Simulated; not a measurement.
The multiplicity was assumed; other spin states weren't computed.

Cartesian coordinates (Å):
```xyz
19

Ni     0.0000    -0.0004    -0.0001
O      2.0674    -0.0052     0.1941
H      2.5413     0.8408     0.0556
H      2.6913    -0.7166    -0.0553
O     -2.0677     0.0052    -0.1940
H     -2.5424    -0.8401    -0.0533
H     -2.6907     0.7177     0.0542
O      0.1953     2.0672    -0.0013
H      0.0558     2.5401     0.8451
H     -0.0523     2.6922    -0.7123
O     -0.1952    -2.0676     0.0011
H     -0.0542    -2.5402    -0.8453
H      0.0522    -2.6926     0.7122
O     -0.0037     0.1914     2.0676
H      0.8421     0.0505     2.5413
H     -0.7155    -0.0576     2.6911
O      0.0033    -0.1917    -2.0679
H     -0.8424    -0.0490    -2.5412
H      0.7155     0.0557    -2.6916
```
Charge +2, spin multiplicity 3.

Task: Predict the total energy, highest occupied spin orbital and charge on the central atom (Mulliken) from r2SCAN-D4/def2-TZVP // PBE-D3(BJ)/def2-SVP run with an electronic-structure code.

Result: 
- total energy: -1966.4311 Ha
- highest occupied spin orbital: -15.35 eV
- charge on the central atom (Mulliken): 0.84 e
